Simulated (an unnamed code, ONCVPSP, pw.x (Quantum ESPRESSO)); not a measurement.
**astatine: does the ONCV potential hold in the solid?**

| Property | Result |
| --- | --- |
| Element | At (Z = 85) |
| Generator | ONCVPSP 4.0.1.1 (patched build) |
| Type | optimised norm-conserving Vanderbilt (ONCV) |
| Functional | PBE |
| Relativity | scalar-relativistic |
| Frozen core | [Kr] 4d10 4f14 |
| Valence charge | 25 |
| Reference configuration | 5s2 5p6 5d10 6s2 6p5 |
| Partial waves | 5s+6s: rc 1.50 bohr, ncon 4, nbas 8, qcut 8.3 1/bohr, 2 projectors; 5p+6p: rc 1.45 bohr, ncon 5, nbas 10, qcut 8.6 1/bohr, 2 projectors; 5d: rc 1.80 bohr, ncon 4, nbas 9, qcut 8.1 1/bohr, 2 projectors, debl 1.9 Ha |
| Local potential | polynomial inside 1.05 bohr (lpopt 2, dvloc0 -1 Ha) |
| Core correction | Teter function, fcfact 4.5, rcfact 1.75 |

Crystal test: sc At in pw.x 7.5, no spin, 9³ k-points, Fermi–Dirac smearing 0.01 Ry, cutoffs 85/340 Ry. The reference is all-electron LAPW (unnamed code) with the same functional, mesh and smearing; V0 and B0 come from Birch–Murnaghan fits to the pressures at five volumes. Errors are pseudo minus all-electron; Δ is the rms difference of the E(V) curves that follow from these fits, minima aligned, over ±6 % about the mean V0. Mesh and smearing are coarse, so the numbers serve the comparison and aren't converged zero-temperature values; the lattice is a test structure that the element need not adopt.

All-electron: a0 = 3.599 Å (V0 = 46.61 Å³/atom), B0 = 20.6 GPa.

Q: How far does the potential miss the all-electron equation of state?

A: mean pressure error (GPa): +0.01; a0 (Å): 3.600; a0 error (%): +0.02; B0 error (%): -1.5; Δ (meV/atom): 0.1.

```
V (Å³/atom)  P all-electron (GPa)  P pseudo (GPa)
     44.020                  1.39            1.39
     45.179                  0.70            0.71
     46.337                  0.12            0.13
     47.495                 -0.37           -0.35
     48.654                 -0.78           -0.76
```

Q: At the middle volume, how do free energy and pressure move when the wave cutoff is lowered (ecutrho kept at four times it)?

A:

```tsv
cutoff (Ry)	shift of F (meV/atom)	shift of P (GPa)
38	+8747.9	-152.37
51	+621.6	-14.42
68	+26.6	-0.82
```

The run at the middle volume (35 k-points, 7 iterations) took about 29 s on one core of a shared host (Neoverse-V1, 32 threads, 247 GiB, load 9).
